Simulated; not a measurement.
# C2H7N: rigid scan of one bond length in Python

How does the energy of C2H7N change as one bond is stretched? A script is to give a rigid scan of one bond length; the system is C2H7N. SMILES: CCN.

Computed with an electronic-structure code, driven from Python. Level of theory: r2SCAN+D3(BJ)/cc-pVDZ.

## 1. Starting point

Bond lengths: C1–C2 1.454 Å, C2–N3 1.429 Å, C1–H4 1.068 Å, C1–H5 1.112 Å, C1–H6 1.136 Å, C2–H7 1.100 Å, C2–H8 1.055 Å, N3–H9 1.060 Å, N3–H10 1.022 Å. Angles (14 of 15 angles, heavy atoms first): C1–C2–N3 110.2°, C1–C2–H7 110.2°, C1–C2–H8 111.8°, N3–C2–H7 108.1°, N3–C2–H8 108.1°, C2–C1–H4 112.2°, C2–C1–H5 115.2°, C2–C1–H6 114.4°, C2–N3–H9 113.0°, C2–N3–H10 112.5°, H7–C2–H8 108.4°, H4–C1–H5 102.7°, H4–C1–H6 105.9°, H5–C1–H6 105.4°.

No structure file is read: the coordinates are typed or built in the script.

## 2. The code

Input file run_scan.py:

```python
"""Stretching a bond of C2H7N, the rest held rigid."""

import dft
import matplotlib.pyplot as plt
import numpy as np

geometry_ang = [
    ("C", (-0.726, 0.4466, -0.4807)),
    ("C", (0.0531, -0.6963, -0.0318)),
    ("N", (1.1389, -0.2603, 0.7891)),
    ("H", (-1.5318, 0.1594, -1.1202)),
    ("H", (-0.1721, 1.1832, -1.1023)),
    ("H", (-1.1948, 1.0527, 0.3579)),
    ("H", (0.4718, -1.234, -0.895)),
    ("H", (-0.5312, -1.3717, 0.5303)),
    ("H", (0.8208, 0.2721, 1.649)),
    ("H", (1.7545, 0.3971, 0.3068)),
]
system = dft.Crystal.molecule()
for symbol, xyz in geometry_ang:
    system = system.atom(symbol, xyz)

symbols = [site.symbol for site in system.cartesian_sites]
start = np.array([site.position_ang for site in system.cartesian_sites])
axis = (start[2] - start[1]) / np.linalg.norm(start[2] - start[1])
moving = [2, 8, 9]
lengths, energies = [1.258, 1.315, 1.372, 1.429, 1.486, 1.544, 1.601, 1.687], []
for length in lengths:
    xyz = start.copy()
    xyz[moving] += (length - np.linalg.norm(start[2] - start[1])) * axis
    point = dft.Crystal.molecule()
    for symbol, place in zip(symbols, xyz):
        point = point.atom(symbol, place.tolist())
    base = (
        point.calculation()
        .basis(gaussian="cc-pVDZ")
        .functional("r2SCAN", dispersion="d3bj")
    )
    report = base.run().report
    energies.append(report["free_energy_ev"])
    print(f"r = {length:6.3f} A  E = {energies[-1]:.5f} eV  <S^2> = {abs(report['mean_field']['state']['spin_squared']):.3f}")

# quartic fit about the minimum
fit = np.polynomial.Polynomial.fit(lengths, np.array(energies) - min(energies), 4).convert()
roots = [r.real for r in fit.deriv().roots() if abs(r.imag) < 1e-9 and fit.deriv(2)(r.real) > 0]
r_e = min(roots, key=lambda r: abs(r - lengths[int(np.argmin(energies))]))
print(f"minimum of the fit at {r_e:.4f} A, force constant {fit.deriv(2)(r_e):.2f} eV/A^2")
plt.figure(figsize=(4.5, 3))
plt.plot(lengths, np.array(energies) - min(energies), "o-")
plt.xlabel("bond length (A)")
plt.ylabel("E - E(min) (eV)")
plt.tight_layout()
plt.savefig("scan.png", dpi=100)
```

## 3. The input behind the calls

The package turns the script's settings into the engine's input (first run):

```yaml
crystal:
  periodic: [false, false, false]
  atoms:
    - { symbol: C, position_ang: [-0.726, 0.4466, -0.4807] }
    - { symbol: C, position_ang: [0.0531, -0.6963, -0.0318] }
    - { symbol: "N", position_ang: [1.0087596783399635, -0.3125574877912838, 0.6907096978718696] }
    - { symbol: H, position_ang: [-1.5318, 0.1594, -1.1202] }
    - { symbol: H, position_ang: [-0.1721, 1.1832, -1.1023] }
    - { symbol: H, position_ang: [-1.1948, 1.0527, 0.3579] }
    - { symbol: H, position_ang: [0.4718, -1.234, -0.895] }
    - { symbol: H, position_ang: [-0.5312, -1.3717, 0.5303] }
    - { symbol: H, position_ang: [0.6906596783399634, 0.2198425122087162, 1.5506096978718695] }
    - { symbol: H, position_ang: [1.6243596783399634, 0.3448425122087162, 0.20840969787186958] }
basis:
  gaussian:
    orbitals: cc-pVDZ
hamiltonian:
  xc: r2scan
  dispersion: d3bj
```

## 4. The run

The run is started by

```sh
$ python run_scan.py
```

Output:

```text
DeckWarning: the engine holds no damping parameters fitted to this dispersion correction and functional, so the run takes those fitted to r2scan beside the three-body term, which d3bj leaves out (hamiltonian.dispersion, under Limitations)
r =  1.258 A  E = -3674.63293 eV  <S^2> = 0.000
r =  1.315 A  E = -3675.20390 eV  <S^2> = 0.000
r =  1.372 A  E = -3675.53607 eV  <S^2> = 0.000
r =  1.429 A  E = -3675.69061 eV  <S^2> = 0.000
r =  1.486 A  E = -3675.71415 eV  <S^2> = 0.000
r =  1.544 A  E = -3675.64035 eV  <S^2> = 0.000
r =  1.601 A  E = -3675.49933 eV  <S^2> = 0.000
r =  1.687 A  E = -3675.20246 eV  <S^2> = 0.000
minimum of the fit at 1.4685 A, force constant 32.08 eV/A^2
```

(Warnings from the package without file and line.)

It took 25 s on 1 thread of Arm Neoverse V2, shared host; peak memory 0.21 GiB.

## 5. Inputs of later runs

The engine's inputs for some of the other runs:

Run 2, against run 1:

```diff
@@ -6 +6 @@
-    - { symbol: "N", position_ang: [1.0087596783399635, -0.3125574877912838, 0.6907096978718696] }
+    - { symbol: "N", position_ang: [1.0520606335588647, -0.295170108462272, 0.7234466237690846] }
@@ -12,2 +12,2 @@
-    - { symbol: H, position_ang: [0.6906596783399634, 0.2198425122087162, 1.5506096978718695] }
-    - { symbol: H, position_ang: [1.6243596783399634, 0.3448425122087162, 0.20840969787186958] }
+    - { symbol: H, position_ang: [0.7339606335588648, 0.23722989153772797, 1.5833466237690845] }
+    - { symbol: H, position_ang: [1.6676606335588646, 0.362229891537728, 0.24114662376908463] }
```

Run 3, against run 1:

```diff
@@ -6 +6 @@
-    - { symbol: "N", position_ang: [1.0087596783399635, -0.3125574877912838, 0.6907096978718696] }
+    - { symbol: "N", position_ang: [1.0953615887777663, -0.2777827291332602, 0.7561835496662999] }
@@ -12,2 +12,2 @@
-    - { symbol: H, position_ang: [0.6906596783399634, 0.2198425122087162, 1.5506096978718695] }
-    - { symbol: H, position_ang: [1.6243596783399634, 0.3448425122087162, 0.20840969787186958] }
+    - { symbol: H, position_ang: [0.7772615887777662, 0.2546172708667398, 1.6160835496662997] }
+    - { symbol: H, position_ang: [1.7109615887777663, 0.3796172708667398, 0.2738835496662998] }
```

Run 8, against run 1:

```diff
@@ -6 +6 @@
-    - { symbol: "N", position_ang: [1.0087596783399635, -0.3125574877912838, 0.6907096978718696] }
+    - { symbol: "N", position_ang: [1.3346563413032737, -0.181694580209774, 0.9370981401509094] }
@@ -12,2 +12,2 @@
-    - { symbol: H, position_ang: [0.6906596783399634, 0.2198425122087162, 1.5506096978718695] }
-    - { symbol: H, position_ang: [1.6243596783399634, 0.3448425122087162, 0.20840969787186958] }
+    - { symbol: H, position_ang: [1.0165563413032737, 0.35070541979022596, 1.7969981401509094] }
+    - { symbol: H, position_ang: [1.9502563413032736, 0.47570541979022596, 0.4547981401509094] }
```

## 6. What each run gave

From the records of these 8 runs:

```csv
run,distance (Å),energy from run 5 (eV),SCF cycles,CPU time (s)
1,1.26,1.0812,16,3.1
2,1.31,0.5102,16,2.9
3,1.37,0.1781,16,3
4,1.43,0.0235,16,2.9
5,1.49,0.0000,16,2.9
6,1.54,0.0738,16,2.9
7,1.60,0.2148,16,2.9
8,1.69,0.5117,16,2.8
```

## 7. What came out

```
                        quantity     value
bond length at the fit's minimum  1.4685 Å
                   runs compared         8
                 range of energy  1.081 eV
      lowest point, distance (Å)      1.49
```

What this shows: The curve has its lowest point inside the range, at 1.49. The ends stand 1.08 and 0.512 eV above it. Notes:
- The rest of the molecule is held rigid at a force-field or estimated start geometry, and the basis set is modest; single-reference methods fail as a bond breaks.
- The orbitals are restricted, so S² is zero by construction.
- A dispersion term here runs with damping parameters fitted for another variant or functional.
